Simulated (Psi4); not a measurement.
# SiPH5 (SMILES [SiH3]P) at PBE/cc-pVDZ (sweep point 5)

Aim: the vertical ionisation energy of SiPH5 at PBE/cc-pVDZ (sweep point 5), from 2 runs. 

The calculation is run with Psi4 1.11.

4 further runs of the same task are left out: 4 set aside as unsound or not needed.

### 1 The molecule

SiPH5 has 7 atoms, charge 0, and is taken as a singlet. SMILES: `[SiH3]P`. The coordinates come from a GFN2-xTB relaxation.

Bond lengths: Si1–P2 2.234 Å, Si1–H3 1.462 Å, Si1–H4 1.462 Å, Si1–H5 1.465 Å, P2–H6 1.383 Å, P2–H7 1.383 Å. Angles: Si1–P2–H6 95.7°, Si1–P2–H7 95.8°, P2–Si1–H3 106.9°, P2–Si1–H4 106.8°, P2–Si1–H5 113.1°, H6–P2–H7 92.2°, H3–Si1–H4 111.1°, H3–Si1–H5 109.5°, H4–Si1–H5 109.5°.

### 2 A single-point energy at PBE/cc-pVDZ (sweep point 5)

File h5psi.dat:

```
memory 1.6 GB

molecule system {
  0 1
  Si    -0.640830    -0.361550    -0.395920
  P      1.061310    -0.009120     1.007680
  H     -1.825500    -0.602940     0.426340
  H     -0.298920    -1.544330    -1.184630
  H     -0.890510     0.768910    -1.293660
  H      0.664680     1.260240     1.387120
  H      1.929760     0.488790     0.053060
  symmetry c1
}

set basis cc-pVDZ
set puream true
set scf_type pk
set dft_radial_points 75
set dft_spherical_points 302

result = energy('pbe')
```

Launch:

```bash
$ psi4 -i h5psi.dat -o h5psi.out -n 1
```

h5psi.out:

```text
[...]
  Running in c1 symmetry.
[...]
  Nuclear repulsion =   91.502975466955917
[...]
  Multiplicity = 1
[...]
  Nalpha       = 17
  Nbeta        = 17
[...]
    Number of basis functions: 61
[...]
   @RKS iter   1:  -633.41945608630726   -1.75001e-01   5.25459e-03 ADIIS/DIIS
[...]
   @RKS iter   8:  -633.50604496403332   -1.40141e-08   5.72275e-07 DIIS
[...]
    Orbital Energies [Eh]
    ---------------------
    Doubly Occupied:
       1A    -76.308273     2A    -65.424521     3A     -6.300667
       4A     -5.061155     5A     -4.518534     6A     -4.517500
       7A     -4.513881     8A     -3.472784     9A     -3.471586
      10A     -3.471530    11A     -0.594895    12A     -0.478579
      13A     -0.358690    14A     -0.326478    15A     -0.310447
      16A     -0.291973    17A     -0.230918
[...]
  @RKS Final Energy:  -633.50604496403332
   => Energetics <=
    Nuclear Repulsion Energy =             91.5029754669559168
    One-Electron Energy =               -1058.3390139914988595
    Two-Electron Energy =                 379.0202970883518674
    DFT Exchange-Correlation Energy =     -45.6903035278422891
    Empirical Dispersion Energy =           0.0000000000000000
    VV10 Nonlocal Energy =                  0.0000000000000000
    Total Energy =                       -633.5060449640333218
[...]
 Multipole Moments:
 ------------------------------------------------------------------------------------
     Multipole            Electronic (a.u.)      Nuclear  (a.u.)        Total (a.u.)
 ------------------------------------------------------------------------------------
 L = 1.  Multiply by 2.5417464519 to convert [e a0] to [Debye]
 Dipole X            :          2.1763537           -2.2444638           -0.0681101
 Dipole Y            :         -0.7088076            0.9415574            0.2327498
 Dipole Z            :          2.4667381           -2.6650463           -0.1983083
 Magnitude           :                                                    0.3132692
[...]
```

Wall time 6.6 s (1 thread of Intel Xeon Platinum 8488C (Sapphire Rapids), shared host); peak memory 0.58 GiB.

### 3 The doublet cation at the same level

File input.dat:

```
memory 1.6 GB

molecule {
  1 2
  Si    -0.640830    -0.361550    -0.395920
  P      1.061310    -0.009120     1.007680
  H     -1.825500    -0.602940     0.426340
  H     -0.298920    -1.544330    -1.184630
  H     -0.890510     0.768910    -1.293660
  H      0.664680     1.260240     1.387120
  H      1.929760     0.488790     0.053060
  symmetry c1
}

set reference uks
set puream true
set scf_type pk
set dft_radial_points 75
set dft_spherical_points 302
set maxiter 150

e_tot, wfn = energy('pbe/cc-pVDZ', return_wfn=True)
```

Launch:

```bash
$ psi4 -i input.dat -o output.dat -n 1
```

output.dat:

```text
[...]
  Running in c1 symmetry.
[...]
  Nuclear repulsion =   91.502975466955917
[...]
  Multiplicity = 2
[...]
  Nalpha       = 17
  Nbeta        = 16
[...]
    Number of basis functions: 61
[...]
   @UKS iter   1:  -633.09681485423607    1.47641e-01   3.89666e-03 ADIIS/DIIS
[...]
   @UKS iter  10:  -633.15269752216454   -1.03000e-08   5.31746e-07 DIIS
[...]
   @S^2 Observed:                7.536305072E-01
[...]
    Orbital Energies [Eh]
    ---------------------
    Alpha Occupied:
       1A    -76.618213     2A    -65.651423     3A     -6.608595
       4A     -5.288701     5A     -4.830526     6A     -4.823649
       7A     -4.822085     8A     -3.703404     9A     -3.698035
      10A     -3.697027    11A     -0.871936    12A     -0.705499
      13A     -0.613861    14A     -0.576138    15A     -0.529354
      16A     -0.519420    17A     -0.513929
    Alpha Virtual:
      18A     -0.245306    19A     -0.243300    20A     -0.204155
      21A     -0.182147    22A     -0.177843    23A     -0.129370
      24A     -0.007049    25A      0.006537    26A      0.018057
[...]
  @UKS Final Energy:  -633.15269752216454
   => Energetics <=
    Nuclear Repulsion Energy =             91.5029754669559168
    One-Electron Energy =               -1049.6061164491279669
    Two-Electron Energy =                 370.3526078411231879
    DFT Exchange-Correlation Energy =     -45.4021643811156679
    Empirical Dispersion Energy =           0.0000000000000000
    VV10 Nonlocal Energy =                  0.0000000000000000
    Total Energy =                       -633.1526975221645444
[...]
 Multipole Moments:
 ------------------------------------------------------------------------------------
     Multipole            Electronic (a.u.)      Nuclear  (a.u.)        Total (a.u.)
 ------------------------------------------------------------------------------------
 L = 1.  Multiply by 2.5417464519 to convert [e a0] to [Debye]
 Dipole X            :          2.6791764           -2.2444638            0.4347126
 Dipole Y            :         -0.5156432            0.9415574            0.4259142
 Dipole Z            :          2.8293124           -2.6650463            0.1642661
 Magnitude           :                                                    0.6303660
[...]
```

Run time: 8.4 s. Hardware: 1 thread of Intel Xeon Platinum 8488C (Sapphire Rapids), shared host; peak memory 0.58 GiB.

### 4 Results

Level: PBE/cc-pVDZ (sweep point 5).

```
                                          quantity          value
                       singlet SiPH5: total energy  -633.50604 Eh
                      singlet SiPH5: dipole moment         0.80 D
                        singlet SiPH5: HOMO energy       -6.28 eV
                        singlet SiPH5: LUMO energy       -0.09 eV
                      singlet SiPH5: HOMO–LUMO gap        6.19 eV
                      doublet cation: total energy  -633.15270 Eh
doublet cation: HOMO energy (highest over α and β)      -13.97 eV
 doublet cation: LUMO energy (lowest over α and β)      -12.83 eV
                              doublet cation: ⟨S²⟩          0.754
vertical ionisation energy (to the doublet cation)       9.615 eV
```

In words: The vertical ionisation energy comes to 9.62 eV (928 kJ/mol). The negative HOMO energy of the first species, 6.28 eV, lies 3.33 eV below that difference.
